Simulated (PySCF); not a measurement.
All of these have the formula C3H2ClF. Level of theory: PySCF, TDDFT B3LYP/def2-SVPD, vertical, gas phase, core orbitals frozen in the response. Geometries: PBE0-D3(BJ)/def2-SVP; one conformer of each isolated species. Triplets are in the Tamm–Dancoff approximation. 'Strongest' means the level of largest summed f among the lowest 10 singlets; it needn't be the same kind of state in each.

Task: Rank by computed HOMO–LUMO gap, lowest first.
A. `C1C(=C1F)Cl`
B. `F[C@@H]1C=C1Cl`
C. `C=C=C(F)Cl`
D. `[C@@H]1(C(=C1)F)Cl`

Result: C (5.77 eV), A (6.92 eV), B (7.14 eV), D (7.40 eV).

| SMILES | gap (eV) | LUMO (eV) | T1 (eV) | S1 (eV) | HOMO (eV) | strongest (eV) | S1 mainly |
| --- | --- | --- | --- | --- | --- | --- | --- |
| C=C=C(F)Cl | 5.77 | -1.48 | 3.96 | 4.34 | -7.25 | 7.50 | H→L (99%) |
| FC1=C(Cl)C1 | 6.92 | -0.13 | 4.41 | 5.82 | -7.06 | 6.54 | H→L (98%) |
| F[C@@H]1C=C1Cl | 7.14 | -0.88 | 4.60 | 6.13 | -8.02 | 8.47 | H-1→L (81%) |
| FC1=C[C@H]1Cl | 7.40 | -0.63 | 4.77 | 6.30 | -8.03 | 7.70 | H→L (54%) |

H and L stand for HOMO and LUMO.

Cost: 4 timed runs behind this (TDDFT B3LYP/def2-SVPD; inputs of 7 atoms) took 9.8 to 50 s of wall time each, on one thread (processor not recorded).
